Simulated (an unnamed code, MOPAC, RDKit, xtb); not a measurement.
Pair of molecules: H2O (SMILES O) (first 3 atoms) with CH4O (SMILES CO); geometry from B3LYP-D3(BJ)/def2-TZVP, rigid monomers moved along the line of their centres of mass till H3···O5 is 1.71 Å.
(charge 0, multiplicity 1):
```xyz
9

O     -0.11369     0.04846    -0.30979
H      0.66020    -0.16211    -0.84044
H      0.09777    -0.25651     0.58884
C      0.20136     0.75449     2.86050
O      0.33432    -0.53482     2.25757
H     -0.78623     1.18569     2.67722
H      0.94994     1.39307     2.39656
H      0.38920     0.71076     3.93669
H     -0.33173    -1.12427     2.62622
```

Interaction energies are E(AB) − E(A) − E(B) at the monomers' geometry in the complex; basis-set methods are counterpoise corrected.

The state that AM1 reach isn't checked.

Run with the unnamed code with Gaussian orbitals; MOPAC for AM1 (differences of heats of formation); RDKit for the force fields; xtb for the GFN methods.

Q: One of these levels gives -17.4 kJ/mol for the interaction energy. Which one is it?
A) HF/aug-cc-pVTZ
B) AM1
C) GFN2-xTB
D) MMFF94

A: C, GFN2-xTB. The others give -21.7 (MMFF94), 7.2 (AM1), -9.1 (HF/aug-cc-pVTZ)
